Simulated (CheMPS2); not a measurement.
# HNO3 (nitric acid): DMRG/STO-6G

What is the energy change on altering one bond length of HNO3 (nitric acid) at DMRG/STO-6G? 

Program for the calculation: CheMPS2 1.8.12.

4 further runs of the same task are left out: 3 that didn't finish, 1 set aside as unsound or not needed.

**1. Starting point**

HNO3 has 5 atoms, charge 0, and is taken as a singlet. SMILES: `O=[N+]([O-])O`. Geometry: relaxed at PBE0-D4/def2-TZVP. This is one conformer, not always the lowest.

Bond lengths: O1–N2 1.186 Å, N2–O3 1.201 Å, N2–O4 1.385 Å, O4–H5 0.970 Å. Angles: O1–N2–O3 130.2°, O1–N2–O4 114.2°, O3–N2–O4 115.7°, N2–O4–H5 103.1°.

**2. A single-point energy at DMRG/STO-6G**

File integrals.py:

```python
from pyscf import ao2mo, cc, dft, gto, mcscf, mp, scf
from pyscf.tools import fcidump

geom = """
O      1.317870    -0.315800     0.746500
N      0.253090    -0.279730     0.226190
O     -0.596440    -1.123960     0.141450
O     -0.044080     0.932950    -0.373960
H     -0.930440     0.786540    -0.740170
"""
mol = gto.M(
    atom=geom,
    basis="sto-6g",
    charge=0,
    verbose=3,
)
print("basis functions         : %d" % (mol.nao))
mf = scf.RHF(mol)
mf.conv_tol = 1e-10
mf.max_cycle = 200
mf.kernel()
if not mf.converged:
    mf = mf.newton().run(mf.mo_coeff, mf.mo_occ)
print("E(SCF)                  : %.10f" % (mf.e_tot))
ref = mf
pt = mp.MP2(ref, frozen=4).run()
mycc = cc.CCSD(ref, frozen=4)
mycc.max_cycle = 150
mycc.kernel()
print("MP2 total energy        : %.10f" % (pt.e_tot))
if mycc.converged:
    print("E(CCSD)                 : %.10f" % (mycc.e_tot))
    print(f"E(CCSD(T))              : {mycc.e_tot + mycc.ccsd_t():.10f}")
    print("T1                      : %.4f" % (mycc.get_t1_diagnostic()))
ks = dft.RKS(mol, xc="hse06").set(conv_tol=1e-9, verbose=3).run()
if ks.converged:
    print("E(HSE06)                : %.8f" % (ks.e_tot))
ks = dft.RKS(mol, xc="wb97x").set(conv_tol=1e-9, verbose=3).run()
if ks.converged:
    print(f"E(wB97X)                : {ks.e_tot:.8f}")
ks = dft.RKS(mol, xc="m06l").set(conv_tol=1e-9, verbose=3).run()
if ks.converged:
    print(f"E(M06-L)                : {ks.e_tot:.8f}")
ks = dft.RKS(mol, xc="pbe0").set(conv_tol=1e-9, verbose=3).run()
if ks.converged:
    print(f"E(PBE0)                 : {ks.e_tot:.8f}")
occ_no, mo = mcscf.addons.make_natural_orbitals(cc.CCSD(mf, frozen=4).run())
mf.mo_coeff = mo
cas = mcscf.CASCI(mf, 17, 24)
h1, ecore = cas.get_h1eff()
fcidump.from_integrals("FCIDUMP", h1, cas.get_h2eff(), 17, 24, nuc=ecore, ms=0)
```

File dmrg.input:

```
FCIDUMP = FCIDUMP
GROUP = 0
MULTIPLICITY = 1
NELECTRONS = 24
IRREP = 0
EXCITATION = 0
SWEEP_STATES = 225, 300, 300
SWEEP_ENERGY_CONV = 1e-04, 1e-04, 1e-06
SWEEP_MAX_SWEEPS = 2, 4, 6
SWEEP_NOISE_PREFAC = 0.05, 0.005, 0.0
SWEEP_DVDSON_RTOL = 3e-05, 3e-05, 3e-06
NOCC = 0
NACT = 17
NVIR = 0
MOLCAS_FIEDLER = TRUE
PRINT_CORR = TRUE
TMP_FOLDER = .
```

Command:

```bash
$ python integrals.py && chemps2 --file=dmrg.input
```

The log of the run:

```text
$ python integrals.py
basis functions         : 21
converged SCF energy = -278.298401900011
E(SCF)                  : -278.2984019000
E(RMP2) = -278.522873388373  E_corr = -0.224471488362308
E(SCS-RMP2) = -278.524609511861  E_corr = -0.226207611850289
E(CCSD) = -278.5433477392161  E_corr = -0.2449458392053575
MP2 total energy        : -278.5228733884
E(CCSD)                 : -278.5433477392
CCSD(T) correction = -0.0159370697894775
E(CCSD(T))              : -278.5592848090
T1                      : 0.0176
converged SCF energy = -279.418487741848
E(HSE06)                : -279.41848774
converged SCF energy = -279.611221503852
E(wB97X)                : -279.61122150
converged SCF energy = -279.740561050931
E(M06-L)                : -279.74056105
converged SCF energy = -279.401393995677
E(PBE0)                 : -279.40139400
E(CCSD) = -278.5433477392161  E_corr = -0.2449458392053575

$ chemps2 --file=dmrg.input

Running chemps2 version 1.8.12 () with the following options:

   FCIDUMP            = FCIDUMP
   GROUP              = c1
   MULTIPLICITY       = 1
   NELECTRONS         = 24
   IRREP              = A
   EXCITATION         = 0
   SWEEP_STATES       = [ 225 ; 300 ; 300 ]
   SWEEP_ENERGY_CONV  = [ 0.0001 ; 0.0001 ; 1e-06 ]
   SWEEP_MAX_SWEEPS   = [ 2 ; 4 ; 6 ]
   SWEEP_NOISE_PREFAC = [ 0.05 ; 0.005 ; 0 ]
   SWEEP_DVDSON_RTOL  = [ 3e-05 ; 3e-05 ; 3e-06 ]
   NOCC               = [ 0 ]
   NACT               = [ 17 ]
   NVIR               = [ 0 ]
   MOLCAS_2RDM        =
   MOLCAS_3RDM        =
   MOLCAS_F4RDM       =
   MOLCAS_FOCK        =
   MOLCAS_FIEDLER     = TRUE
   MOLCAS_MPS         = FALSE
   MOLCAS_STATE_AVG   = FALSE
   PRINT_CORR         = TRUE
   TMP_FOLDER         = .

[... 41 lines left out ...]
***     Minimum energy           = -278.469951455744
[... 35 lines left out ...]
***     Minimum energy           = -278.554956114367
[... 7 lines left out ...]
***     Minimum energy           = -278.561371581771
[... 6 lines left out ...]
***     Minimum energy           = -278.56143698121
[... 8 lines left out ...]
***     Maximum discarded weight during the last sweep     = 1.15779118435213e-05
[... 6 lines left out ...]
***     Maximum discarded weight = 4.10073213933776e-06
[... 6 lines left out ...]
***     Maximum discarded weight = 6.06945968010412e-06
[... 7 lines left out ...]
***     Maximum discarded weight = 6.17103016233575e-06
[... 6 lines left out ...]
***     Maximum discarded weight = 6.24345973955163e-06
[... 13 lines left out ...]
***     Minimum energy           = -278.561571440093
[... 6 lines left out ...]
***     Minimum energy           = -278.561571551983
[... 8 lines left out ...]
***     Maximum discarded weight during the last sweep     = 6.27779349240793e-06
[... 138 lines left out ...]
Singlet diradical correlation function = < d_i,up d_j,down > + < d_i,down d_j,up > - < d_i,up > * < d_j,down > - < d_i,down > * < d_j,up >
Hamiltonian index order is used!

   Columns 1 to 8

   -0.000001    0.000419    0.000014    0.000006    0.000050    0.000047    0.000064    0.000054
    0.000419   -0.000001    0.000006    0.000018    0.000043    0.000067    0.000158    0.000059
    0.000014    0.000006   -0.000001    0.000078    0.000024    0.000124    0.000195    0.000056
[... 13 lines of this table left out ...]
    0.000266    0.000389    0.000204    0.000055    0.002133    0.001419    0.002422    0.002424

   Columns 9 to 16

    0.000019    0.000063    0.000040    0.000326    0.000531    0.000141    0.000420    0.000048
    0.000016    0.000083    0.000075    0.000364    0.000328    0.000180    0.000260    0.000029
    0.000181    0.000082    0.000253    0.000049    0.000169    0.000475    0.000085    0.000327
[... 13 lines of this table left out ...]
    0.001716    0.008787    0.004835    0.002298    0.006265    0.003253    0.003645    0.000535

   Columns 17 to 17

    0.000266
    0.000389
    0.000204
    0.000055
    0.002133
    0.001419
    0.002422
    0.002424
    0.001716
    0.008787
    0.004835
    0.002298
    0.006265
    0.003253
    0.003645
    0.000535
   -0.000232

--------------------------------------------------------
Two-orbital mutual information = 0.5 * ( s1(i) + s1(j) - s2(i,j) ) * ( 1 - delta(i,j) )
Hamiltonian index order is used!

   Columns 1 to 8

    0           0.001527    0.000027    0.000042    0.000256    0.000154    0.000358    0.000330
    0.001527    0           0.000008    0.000059    0.000197    0.000250    0.000588    0.000373
    0.000027    0.000008    0           0.000290    0.000042    0.000356    0.000421    0.000075
[... 13 lines of this table left out ...]
    0.001119    0.001899    0.000312    0.000019    0.004258    0.003235    0.006893    0.007171

   Columns 9 to 16

    0.000038    0.000355    0.000061    0.000890    0.001326    0.000240    0.002103    0.000063
    0.000028    0.000331    0.000234    0.000901    0.001228    0.000250    0.001332    0.000039
    0.000646    0.000115    0.001027    0.000032    0.000198    0.003174    0.000082    0.002758
[... 13 lines of this table left out ...]
    0.002701    0.024599    0.008000    0.004894    0.010878    0.004126    0.005373    0.000892

   Columns 17 to 17

    0.001119
    0.001899
    0.000312
    0.000019
    0.004258
    0.003235
    0.006893
    0.007171
    0.002701
    0.024599
    0.008000
    0.004894
    0.010878
    0.004126
    0.005373
    0.000892
    0

--------------------------------------------------------
```

Run time: 5.7 min. Hardware: 1 thread of Arm Neoverse V1, shared host; peak memory 0.2 GiB.

**3. The distorted shape: a single-point energy at DMRG/STO-6G**

File integrals.py:

```python
import numpy as np
from pyscf import ao2mo, cc, dft, gto, lo, mcscf, mp, scf
from pyscf.tools import fcidump

geom = """
O      1.997491     0.359581     0.814292
N      0.932711     0.395651     0.293982
O     -0.596440    -1.123960     0.141450
O      0.635541     1.608331    -0.306168
H     -0.250819     1.461921    -0.672378
"""
mol = gto.M(
    atom=geom,
    basis="sto-6g",
    verbose=4,
)
print("basis functions: %d" % (mol.nao))
mf = scf.RHF(mol)
mf.conv_tol = 1e-10
mf.max_cycle = 200
mf.kernel()
if not mf.converged:
    mf = mf.newton().run(mf.mo_coeff, mf.mo_occ)
print(f"reference energy: {mf.e_tot:.10f}")
# single-reference ladder for comparison
ref = mf
pt = mp.MP2(ref, frozen=4).run()
mycc = cc.CCSD(ref, frozen=4)
mycc.max_cycle = 150
mycc.kernel()
print(f"MP2 total energy: {pt.e_tot:.10f}")
if mycc.converged:
    print("CCSD total energy: %.10f" % (mycc.e_tot))
    print("E(CCSD(T)): %.10f" % (mycc.e_tot + mycc.ccsd_t()))
    print(f"T1: {mycc.get_t1_diagnostic():.4f}")
# a few density functionals on the same geometry and basis
ks = dft.RKS(mol, xc="hse06").set(conv_tol=1e-9, verbose=3).run()
if ks.converged:
    print("E(HSE06): %.8f" % (ks.e_tot))
ks = dft.RKS(mol, xc="wb97x").set(conv_tol=1e-9, verbose=3).run()
if ks.converged:
    print(f"E(wB97X): {ks.e_tot:.8f}")
ks = dft.RKS(mol, xc="m06l").set(conv_tol=1e-9, verbose=3).run()
if ks.converged:
    print("E(M06-L): %.8f" % (ks.e_tot))
ks = dft.RKS(mol, xc="pbe0").set(conv_tol=1e-9, verbose=3).run()
if ks.converged:
    print("E(PBE0): %.8f" % (ks.e_tot))
# localise doubly occupied and virtual orbitals apart
mo = mf.mo_coeff.copy()
for a, b in ((4, 16), (16, 21)):
    if b - a > 1:
        mo[:, a:b] = lo.Boys(mol, mo[:, a:b]).kernel()
mf.mo_coeff = mo
# FCIDUMP for the DMRG program
cas = mcscf.CASCI(mf, 17, 24)
h1, ecore = cas.get_h1eff()
fcidump.from_integrals("FCIDUMP", h1, cas.get_h2eff(), 17, 24, nuc=ecore, ms=0)
```

dmrg.input, as its differences from that of step 2:

```diff
@@ -7,4 +7,4 @@
 SWEEP_STATES = 225, 300, 300
-SWEEP_ENERGY_CONV = 1e-04, 1e-04, 1e-06
-SWEEP_MAX_SWEEPS = 2, 4, 6
+SWEEP_ENERGY_CONV = 1e-05, 1e-05, 1e-07
+SWEEP_MAX_SWEEPS = 3, 4, 6
 SWEEP_NOISE_PREFAC = 0.05, 0.005, 0.0
```

Command:

```bash
$ python integrals.py && chemps2 --file=dmrg.input
```

The log of the run:

```text
$ python integrals.py

[INPUT] verbose = 4
[INPUT] num. atoms = 5
[INPUT] num. electrons = 32
[INPUT] charge = 0
[INPUT] spin (= nelec alpha-beta = 2S) = 0
[INPUT] symmetry False subgroup None
[INPUT] Mole.unit = angstrom
[INPUT] Symbol           X                Y                Z      unit          X                Y                Z       unit  Magmom
[INPUT]  1 O      1.997491000000   0.359581000000   0.814292000000 AA    3.774710926284   0.679509609597   1.538788865424 Bohr   0.0
[INPUT]  2 N      0.932711000000   0.395651000000   0.293982000000 AA    1.762568343369   0.747672030910   0.555545465552 Bohr   0.0
[INPUT]  3 O     -0.596440000000  -1.123960000000   0.141450000000 AA   -1.127108249736  -2.123976574966   0.267301760320 Bohr   0.0
[INPUT]  4 O      0.635541000000   1.608331000000  -0.306168000000 AA    1.200998430932   3.039305107648  -0.578573668106 Bohr   0.0
[INPUT]  5 H     -0.250819000000   1.461921000000  -0.672378000000 AA   -0.473979216837   2.762630305750  -1.270610272183 Bohr   0.0

nuclear repulsion = 107.35664798066
number of shells = 13
number of NR pGTOs = 126
number of NR cGTOs = 21
basis = sto-6g
ecp = {}
CPU time:         0.60
basis functions: 21

******** <class 'pyscf.scf.hf.RHF'> ********
method = RHF
initial guess = minao
damping factor = 0
level_shift factor = 0
DIIS = <class 'pyscf.scf.diis.CDIIS'>
diis_start_cycle = 1
diis_space = 8
diis_damp = 0
SCF conv_tol = 1e-10
SCF conv_tol_grad = None
SCF max_cycles = 200
direct_scf = True
direct_scf_tol = 1e-13
chkfile to save SCF result = tmpfbmaa0hy
[... 49 lines left out ...]
reference energy: -278.2411921228
[... 60 lines left out ...]
CCSD converged
[... 2 lines left out ...]
CCSD total energy: -278.4701605170
[... 23 lines left out ...]
converged SCF energy = -279.480266446718
[... 10 lines left out ...]
SCF not converged.
SCF energy = -279.588567812006
[... 136 lines left out ...]
***     Minimum energy           = -278.455700556701
[... 35 lines left out ...]
***     Minimum energy           = -278.489541406271
[... 7 lines left out ...]
***     Minimum energy           = -278.491174818494
[... 6 lines left out ...]
***     Minimum energy           = -278.491246297066
[... 7 lines left out ...]
***     Minimum energy           = -278.491265398661
[... 6 lines left out ...]
***     Minimum energy           = -278.49126591151
[... 8 lines left out ...]
***     Maximum discarded weight during the last sweep     = 6.29913579296731e-06
[... 6 lines left out ...]
***     Maximum discarded weight = 1.44316289633531e-06
[... 6 lines left out ...]
***     Maximum discarded weight = 2.23664773494071e-06
[... 7 lines left out ...]
***     Maximum discarded weight = 2.26585642584594e-06
[... 6 lines left out ...]
***     Maximum discarded weight = 2.28768428728447e-06
[... 13 lines left out ...]
***     Minimum energy           = -278.491305705799
[... 6 lines left out ...]
***     Minimum energy           = -278.491305762593
[... 8 lines left out ...]
***     Maximum discarded weight during the last sweep     = 2.31665250566786e-06
[... 138 lines left out ...]
Singlet diradical correlation function = < d_i,up d_j,down > + < d_i,down d_j,up > - < d_i,up > * < d_j,down > - < d_i,down > * < d_j,up >
Hamiltonian index order is used!

   Columns 1 to 8

   -0.000349    0.000079    0.000005   -0.001257    0.000498   -0.000081    0.003484    0.001405
    0.000079   -0.000027    0.000003   -0.000054   -0.000114    0.001978    0.000079    0.000043
    0.000005    0.000003   -0.000002   -0.000120   -0.000152   -0.000036    0.000005   -0.000102
[... 13 lines of this table left out ...]
    0.005881    0.000100   -0.000022   -0.009719   -0.009516   -0.002909   -0.000171   -0.006116

   Columns 9 to 16

    0.000016    0.000002    0.005717    0.000080   -0.000171    0.004943    0.001351    0.000083
    0.000907    0.000007    0.000361    0.000908    0.000100    0.000411    0.001428    0.003804
   -0.000005    0.000003    0.000426   -0.000005   -0.000023    0.000756    0.000042    0.000006
[... 13 lines of this table left out ...]
   -0.000224   -0.000009    0.183580    0.000404   -0.072810    0.135966    0.000964    0.000161

   Columns 17 to 17

    0.005881
    0.000100
   -0.000022
   -0.009719
   -0.009516
   -0.002909
   -0.000171
   -0.006116
   -0.000224
   -0.000009
    0.183580
    0.000404
   -0.072810
    0.135966
    0.000964
    0.000161
   -0.093429

--------------------------------------------------------
Two-orbital mutual information = 0.5 * ( s1(i) + s1(j) - s2(i,j) ) * ( 1 - delta(i,j) )
Hamiltonian index order is used!

   Columns 1 to 8

    0           0.000048    0.000158    0.003139    0.005030    0.001796    0.006169    0.003819
    0.000048    0           0.000094    0.000770    0.000486    0.002972    0.000045    0.000397
    0.000158    0.000094    0           0.004868    0.003523    0.002553    0.000174    0.002943
[... 13 lines of this table left out ...]
    0.037934    0.000124    0.000086    0.016146    0.014937    0.004048    0.005307    0.010497

   Columns 9 to 16

    0.000696    0.000041    0.004919    0.000579    0.005283    0.003786    0.002251    0.000042
    0.002777    0.000036    0.000051    0.002830    0.000121    0.000277    0.004041    0.064595
    0.001277    0.000588    0.000966    0.001282    0.000081    0.004673    0.000026    0.000002
[... 13 lines of this table left out ...]
    0.000787    0.001654    0.178933    0.000823    0.416609    0.094877    0.001456    0.000067

   Columns 17 to 17

    0.037934
    0.000124
    0.000086
    0.016146
    0.014937
    0.004048
    0.005307
    0.010497
    0.000787
    0.001654
    0.178933
    0.000823
    0.416609
    0.094877
    0.001456
    0.000067
    0

--------------------------------------------------------
```

Wall time 9.5 min (1 thread of Arm Neoverse V1, shared host); peak memory 0.2 GiB.

**4. Results**

At DMRG/STO-6G, 4 core orbitals frozen:

| quantity | value |
| --- | --- |
| run 1, DMRG/STO-6G: total energy | -278.56157 Eh |
| run 1, DMRG/STO-6G: T1 diagnostic of the CCSD step | 0.018 |
| distorted shape: total energy | -278.49131 Eh |
| distorted shape: T1 diagnostic of the CCSD step | 0.018 |
| energy change with the N2–O3 bond stretched from 1.201 to 2.161 Å | 1.912 eV |

**Reading.** With the N2–O3 bond stretched from 1.201 to 2.161 Å the energy rises by 1.91 eV (184 kJ/mol). The first shape isn't relaxed at this level, so the change isn't measured from a minimum. The minimal basis adds a large error of its own.
